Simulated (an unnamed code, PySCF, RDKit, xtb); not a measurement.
**NaNH2O: from the formula to a structure**

Only the formula NaNH2O is given. Aim: find the structure of lowest free energy at 298.15 K, then its properties.

The funnel: GFN2-xTB relaxations, single points with a density functional, relaxations at PBE0-D3(BJ)/def2-SVP, harmonic vibrations, and a last energy at a higher level. All values are calculated.

7 further runs of the same task are left out: 7 set aside as unsound or not needed.

**1. Drawing up candidates**

A program enumerates the bonding patterns with one Lewis structure each (two rings at most, one unusual centre or charged pair), with their diastereomers. O–O, O–halogen and N–halogen bonds and N–N–N chains are not drawn. That gives 7 candidates.

```csv
label,SMILES,spin
c112,O=[NH+][NaH-],singlet
c501,N[O][Na],singlet
c511,[O-][NH2+][Na],singlet
c528,O[NH][Na],singlet
c592,[NH]1[OH+][Na-]1,singlet
c762,N=[O+][NaH-],singlet
c809,[NH2+]1[O][Na-]1,singlet
```

Candidates are built by distance geometry, with a force field where one applies, in up to four conformers (letters a to d). 10 starts with atoms placed at random are added, to find patterns that the rules miss.

**2. Search with GFN2-xTB**

All 17 starts are relaxed the same way. One of them, c128 (atoms placed at random), in full:

The input, start.xyz:

```xyz
5
c128
N      1.588600     0.447850    -0.354710
Na     0.289590    -1.573250     0.895900
O     -0.976650     0.804520    -0.250050
H      0.791060     1.205290     1.188730
H     -0.532180     1.508040     0.308390
```

Run with:

```sh
$ xtb start.xyz --gfn 2 --opt
```

The log of the run (excerpt; [...] marks lines left out):

```text
* xtb version 6.7.1
[...]
          :  # basis functions                  14          :
[...]
          :  # electrons                        14          :
[...]
          :  Hamiltonian                  GFN2-xTB          :
[...]
          :  net charge                          0          :
          :  unpaired electrons                  0          :
[...]
   *** convergence criteria satisfied after 33 iterations ***
[...]
   *** GEOMETRY OPTIMIZATION CONVERGED AFTER 26 ITERATIONS ***
[...]
   *** convergence criteria satisfied after 3 iterations ***
[...]
         ::                     SUMMARY                     ::
         :::::::::::::::::::::::::::::::::::::::::::::::::::::
         :: total energy              -8.137529462266 Eh    ::
         :: gradient norm              0.000300868986 Eh/a0 ::
         :: HOMO-LUMO gap              0.866634873340 eV    ::
         ::.................................................::
         :: SCC energy                -8.175954886194 Eh    ::
         :: -> isotropic ES            0.095515778289 Eh    ::
         :: -> anisotropic ES         -0.005135619840 Eh    ::
         :: -> anisotropic XC          0.011703603748 Eh    ::
         :: -> dispersion             -0.001141869768 Eh    ::
         :: repulsion energy           0.038425423928 Eh    ::
         :: add. restraining           0.000000000000 Eh    ::
         :: total charge              -0.000000000000 e     ::
         :::::::::::::::::::::::::::::::::::::::::::::::::::::
[...]
         7        2.0000           -0.2687468              -7.3130 (HOMO)
         8        0.0000           -0.2368986              -6.4463 (LUMO)
[...]
          | TOTAL ENERGY               -8.137529462266 Eh   |
          | GRADIENT NORM               0.000300868986 Eh/α |
          | HOMO-LUMO GAP               0.866634873340 eV   |
           -------------------------------------------------
[...]
```

**3. The minima found**

14 of the 17 relaxations converged; 9 ended on a minimum already found. 5 distinct structures remain:

```csv
label,start,SMILES after,spin,energy (kcal/mol),note
c998,random and drawn,[NH2]1[O][Na]1 ‡,singlet,0.0,
c651,random and drawn,[NH]1[OH][Na]1 ‡,singlet,14.0,
c803,random,[NH][O][NaH] ‡,singlet,37.5,
c423,random,[H][H].[N]1[O][Na]1 ‡,singlet,57.3,fell apart
c722,random,[H]1[O][N][NaH]1 ‡,singlet,63.5,
```

‡ marks the bonded skeleton alone, with all bonds drawn single: no Lewis structure was assigned that passes a check against the bond lengths.

**4. Second filter: single points**

A choice of the minima (the low ones first, few conformers of a pattern, up to a cap) and the lowest that fell apart get a single point at r2SCAN-D4/def2-SVP on the tight-binding geometry, and one at HF/STO-3G for comparison. The lowest singlets are also tried as triplets at the same geometry (label ending in t). The first, c998:

The input, input.yaml:

```yaml
crystal:
  periodic: [false, false, false]
  atoms:
    - {symbol: "N", position_ang: [-0.621254, -0.503959, -0.318356]}
    - {symbol: Na, position_ang: [-0.726403, 1.442503, 0.903549]}
    - {symbol: O, position_ang: [0.491362, 0.236960, 0.260087]}
    - {symbol: H, position_ang: [-0.490768, -1.452307, 0.050467]}
    - {symbol: H, position_ang: [-0.355417, -0.598327, -1.304747]}
basis:
  gaussian: {orbitals: def2-SVP}
scf: {lower_state_search: off}
hamiltonian: {xc: r2scan, dispersion: d4}
```

Run with:

```sh
$ dft run input.yaml --threads 1 --pin off --max-ram 2610MiB --events-out events.jsonl --progress --plain --runs-dir runs
```

The log of the run (excerpt; [...] marks lines left out):

```text
Warning: RAYON_NUM_THREADS=1 ignored (pool sized by the plan → 1); use --threads N
Functional definition: r2SCAN
  name "r2SCAN"
[...]
606 factors; their error is unknown
[...]
mean field -7976.94687318 eV, -293.1473906207 hartree, gradient 2.3e-6 eV, S^2 0.000000; 0 other end points of the search recorded, 0 dependent functions left out
reference -7976.94689655 eV, -293.1473914794 hartree; 14, 14 occupied and 39, 39 virtual orbitals, 606 factors
Total energy: -7976.95781582 eV, -293.1477927552 hartree
Checks for a lower state left out: stability, starts, cluster_reference, orbital_swaps, neighbouring_geometries, increment
```

Run time: 1.3 s. Hardware: 1 thread of Arm Neoverse V1, shared host.

Relative energies in kcal/mol, each column from its lowest structure that stays in one piece:

```csv
label,SMILES,spin,GFN2-xTB,HF/STO-3G,r2SCAN-D4/def2-SVP
c998,[NH2]1[O][Na]1 ‡,singlet,0.0,0.0,0.0
c651,[NH]1[OH][Na]1 ‡,singlet,14.0,11.5,10.5
c803,[NH][O][NaH] ‡,singlet,37.5,88.3,53.2
c423,[H][H].[N]1[O][Na]1 ‡,singlet,57.3,52.2,56.7
c803t,[NH][O][NaH] ‡,triplet,–,–,57.6
c998t,[NH2]1[O][Na]1 ‡,triplet,–,–,59.9
c651t,[NH]1[OH][Na]1 ‡,triplet,–,–,61.9
c722,[H]1[O][N][NaH]1 ‡,singlet,63.5,88.4,73.1
```

‡ marks the bonded skeleton alone, with all bonds drawn single: no Lewis structure was assigned that passes a check against the bond lengths.

[end of part 1 of 3]
